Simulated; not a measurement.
Input: A basis named .json is the Basis Set Exchange file of that set.

Input:
```yaml
crystal:
  periodic: [false, false, false]
  atoms:
    - {symbol: O, position_ang: [-0.00000000, -0.00000000, -0.11563587]}
    - {symbol: H, position_ang: [0.00000000, 0.00000000, 0.92508692]}
basis:
  gaussian:
    orbitals: cc-pwCVTZ.json
total_charge: 1
magnetization: {spin_polarized: true, initial_magnetization: 2}
correlation: {method: ccsd_t, electrons: outside_noble_gas}
```

Question: Predict the final energy.

Answer: -75.17371 Eh (CCSD(T)/cc-pwCVTZ).
